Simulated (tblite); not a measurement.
Compound: C5H7S (doublet state).
Z-matrix (Å and degrees, GFN2-xTB geometry), rows numbered from 1:
```
C 
C   1  1.3405
C   2  1.4293  1  128.57
C   3  1.3703  2  129.36  1    20.24
C   4  1.4934  3  125.19  2     2.48
S   4  1.7050  3  118.08  2  -178.99
H   1  1.0738  2  123.36  3     2.60
H   1  1.0768  2  120.44  3   179.58
H   2  1.0843  1  117.60  3  -177.61
H   3  1.0829  2  114.93  1  -162.10
H   5  1.0904  4  110.10  3   -81.58
H   5  1.0887  4  110.73  3    38.80
H   5  1.0877  4  109.93  3   159.75
```

The geometry is computed with GFN2-xTB (gas phase). This method treats the open shell by occupation alone, without spin polarisation.

Masses are those of the commonest isotopes; rigid-rotor values at the optimised geometry. The values belong to one conformer with, in the numbering `[CH2:1]/[CH:2]=[CH:3]\[C:4]([CH3:5])=[S:6]`, H–C1–C2–C3 3° and 180°, C2–C3–C4–C5 2°.

Problem. Give the principal moments of inertia and the rotational constants in GHz.

Solution. Ia = 73.57, Ib = 306.68, Ic = 373.88 u·Å²; 505379 MHz·u·Å²/I gives 6870, 1648 and 1352 MHz, that is A = 6.8698, B = 1.6479, C = 1.3517 GHz.

Problem. What kind of rotor is it?

Solution. An asymmetric top. Ray's parameter κ = (2B − A − C)/(A − C) = -0.893; −1 is the prolate and +1 the oblate limit.

Problem. Is it planar, by Δ = Ic − Ia − Ib?

Solution. Not planar: Δ = Ic − Ia − Ib = -6.36 u·Å². For a rigid frame Δ = −2 Σ m c², so Σ m c² = 3.18 u·Å² lies off the ab plane: 2.17 from hydrogen and 1.01 from heavier atoms. The atom farthest from that plane is 0.85 Å away.

Problem. Give the other two planar moments, Paa and Pbb, and the rms extents of the mass along the axes.

Solution. Paa = Σ m a² = (Ib + Ic − Ia)/2 = 303.50 and Pbb = Σ m b² = (Ia + Ic − Ib)/2 = 70.38 u·Å². With the mass M = 99.03 u, the rms extents √(P/M) along a, b and c are 1.75, 0.84, 0.18 Å.

Problem. Give the coordinates in the principal-axis frame, origin at the centre of mass.

Solution. The sense of each axis is arbitrary; atoms in the order of the calculation.
```
atom  mass (u)   a (Å)   b (Å)   c (Å)
  C1    12.000   2.743  -0.272  -0.193
  C2    12.000   1.954   0.766   0.120
  C3    12.000   0.529   0.851   0.059
  C4    12.000  -0.402  -0.154   0.038
  C5    12.000  -0.096  -1.613   0.129
  S6    31.972  -2.048   0.278  -0.065
  H7     1.008   2.371  -1.200  -0.584
  H8     1.008   3.813  -0.190  -0.103
  H9     1.008   2.435   1.687   0.429
 H10     1.008   0.131   1.858   0.065
 H11     1.008   0.202  -1.995  -0.848
 H12     1.008   0.711  -1.794   0.837
 H13     1.008  -0.982  -2.159   0.444
```

For this open shell read J as N, the rotation without spin; fine and hyperfine splittings come on top. Its GFN2-xTB frequencies are all real (lowest 59 cm⁻¹). Constants of a rigid frame at the computed geometry: no zero-point averaging, no centrifugal distortion.

Wall time of the runs with 13 atoms in the input: GFN2-xTB harmonic vibrations run, 0.28 s; GFN2-xTB geometry optimisation, 0.4 s. They ran on one thread of Arm Neoverse V2. The times give a sense of scale, and aren't a controlled comparison. The hosts were shared with other jobs, which can slow a run.
